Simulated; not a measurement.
Cost and result for the atomization energy of C$_{4}$H$_{8}$O$_{2}$, SMILES `CCC(=O)OC` (14 atoms, 13 bonds).

```
atom    x (Å)    y (Å)    z (Å)
  C1  -0.8326   1.1919  -1.4331
  C2   0.4504   1.1486  -0.6077
  C3   0.6544  -0.2143  -0.0103
  O4   1.3248  -1.0901  -0.4879
  O5  -0.0461  -0.3608   1.1245
  C6   0.0382  -1.6469   1.7280
  H7  -0.8021   0.4536  -2.2370
  H8  -0.9621   2.1773  -1.8837
  H9  -1.7055   0.9863  -0.8107
 H10   0.4065   1.8895   0.1934
 H11   1.3160   1.3601  -1.2363
 H12   1.0703  -1.8798   1.9941
 H13  -0.3291  -2.4163   1.0471
 H14  -0.5831  -1.5993   2.6198
```

The species carries charge 0 and has multiplicity 1. All single points use the PBE0-D4/def2-TZVP geometry. It is one conformer, not always the lowest. Program: an electronic-structure code. All runs use 2 threads of an AMD EPYC 7R13 on a shared host and a share of an NVIDIA H100 80 GB. Times are those of one run each, without the atoms' runs, and a repeat can differ threefold. Electronic energies, without spin–orbit coupling; frozen cores. CCSD(T)/CBS adds CCSD(T) − MP2 in def2-TZVPP to the MP2 limit, and its time is that of the two runs behind it. T1 = 0.013. B3LYP takes the VWN-RPA correlation (the form of Gaussian; ORCA's B3LYP/G).

CCSD(T)/CBS is a level of theory with its own doubt, some kJ/mol a heavy atom from the limit and from the frozen cores, so smaller differences don't rank the functionals.

```json
{"level": "PBE0-D4/def2-TZVPP", "functions": "298", "wall time": "1.8 s", "atomization (kJ/mol)": "5812.9", "difference from CCSD(T)/CBS": "38.0", "per bond": "2.9"}
{"level": "B3LYP-D4/def2-TZVPP (with forces)", "functions": "298", "wall time": "2.2 s", "atomization (kJ/mol)": "5779.6", "difference from CCSD(T)/CBS": "4.7", "per bond": "0.4"}
{"level": "PBE-D4/def2-TZVPP (with forces)", "functions": "298", "wall time": "2.7 s", "atomization (kJ/mol)": "5940.7", "difference from CCSD(T)/CBS": "165.8", "per bond": "12.8"}
{"level": "r2SCAN-D4/def2-TZVPP (with forces)", "functions": "298", "wall time": "2.9 s", "atomization (kJ/mol)": "5803.5", "difference from CCSD(T)/CBS": "28.6", "per bond": "2.2"}
{"level": "ωB97X-V/def2-TZVPP", "functions": "298", "wall time": "3.3 s", "atomization (kJ/mol)": "5789.8", "difference from CCSD(T)/CBS": "14.9", "per bond": "1.1"}
{"level": "B2PLYP/def2-TZVPP", "functions": "298", "wall time": "3.6 s", "atomization (kJ/mol)": "5728.7", "difference from CCSD(T)/CBS": "-46.2", "per bond": "-3.5"}
{"level": "MP2/def2-QZVPP", "functions": "582", "wall time": "3.9 s", "atomization (kJ/mol)": "5830.3", "difference from CCSD(T)/CBS": "55.4", "per bond": "4.3"}
{"level": "ωB97M-V/def2-TZVPP (with forces)", "functions": "298", "wall time": "4.1 s", "atomization (kJ/mol)": "5796.6", "difference from CCSD(T)/CBS": "21.7", "per bond": "1.7"}
{"level": "CCSD(T)/def2-TZVPP", "functions": "298", "wall time": "6 s", "atomization (kJ/mol)": "5638.4", "difference from CCSD(T)/CBS": "-136.5", "per bond": "-10.5"}
{"level": "CCSD(T)/CBS(def2)", "functions": "–", "wall time": "10 s", "atomization (kJ/mol)": "5774.9", "difference from CCSD(T)/CBS": "0.0", "per bond": "0.0"}
```

From PBE to PBE0 (25 % exact exchange), in def2-TZVPP and without D4, the atomization energy moves by −123.8 kJ/mol: exact exchange takes away binding that semilocal exchange gives to molecules. The D4 term adds +38.1 kJ/mol with B3LYP and +20.2 kJ/mol with PBE0; it sums over pairs of atoms, weighted by their polarisabilities, and B3LYP, whose exchange is more repulsive, gets the larger term. In def2-TZVPP, CCSD(T) changes the Hartree–Fock value by +1446.8 kJ/mol (the triples alone add +90.5 kJ/mol) and MP2 changes it by +1558.4 kJ/mol; breaking electron pairs costs correlation energy, which Hartree–Fock lacks.
